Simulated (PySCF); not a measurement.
Gas-phase reaction: C₄H₈ (1-butene) ⇌ C₄H₆ (butadiene) + H₂

Method: PySCF energies (xtb for GFN2) plus ideal-gas RRHO corrections (1 bar). Table values come from the NASA 1993 polynomials. S°(298 K) at PBE0/def2-TZVP differs from the NASA 1993 table for C₄H₈ (1-butene) (-15 J/mol/K); whether the harmonic model or the table's entry is off was not settled. † marks an energy on the PBE0/def2-TZVP geometry and frequencies; other levels use their own. 6-31G* has spherical d functions here. All species are closed-shell singlets. The harmonic model lacks anharmonicity and excited electronic states, which grow with temperature; levels with a mode under 35 cm⁻¹ are left out. Internal rotation in C₄H₈ (1-butene), C₄H₆ (butadiene) is treated as a harmonic vibration of one conformer, which makes the entropy rough.

```json
[
 {"level": "table", "ΔH°(298 K), kJ": "110.5", "minus table": "-", "ΔG°(2000 K), kJ": "-127.6"},
 {"level": "GFN2-xTB", "ΔH°(298 K), kJ": "149.7", "minus table": "39.2", "ΔG°(2000 K), kJ": "-101.9"},
 {"level": "HF/6-31G*", "ΔH°(298 K), kJ": "123.4", "minus table": "12.9", "ΔG°(2000 K), kJ": "-126.7"},
 {"level": "M06-2X/def2-TZVP†", "ΔH°(298 K), kJ": "114.9", "minus table": "4.4", "ΔG°(2000 K), kJ": "-132.8"},
 {"level": "PBE/def2-SVP", "ΔH°(298 K), kJ": "118.7", "minus table": "8.2", "ΔG°(2000 K), kJ": "-127.9"},
 {"level": "PBE0/def2-QZVP†", "ΔH°(298 K), kJ": "123.2", "minus table": "12.7", "ΔG°(2000 K), kJ": "-124.5"},
 {"level": "PBE0/def2-TZVP", "ΔH°(298 K), kJ": "123.1", "minus table": "12.6", "ΔG°(2000 K), kJ": "-124.6"},
 {"level": "LDA/def2-TZVP†", "ΔH°(298 K), kJ": "142.7", "minus table": "32.2", "ΔG°(2000 K), kJ": "-105.0"},
 {"level": "ωB97X-V/def2-TZVP†", "ΔH°(298 K), kJ": "127.3", "minus table": "16.8", "ΔG°(2000 K), kJ": "-120.4"}
]
```
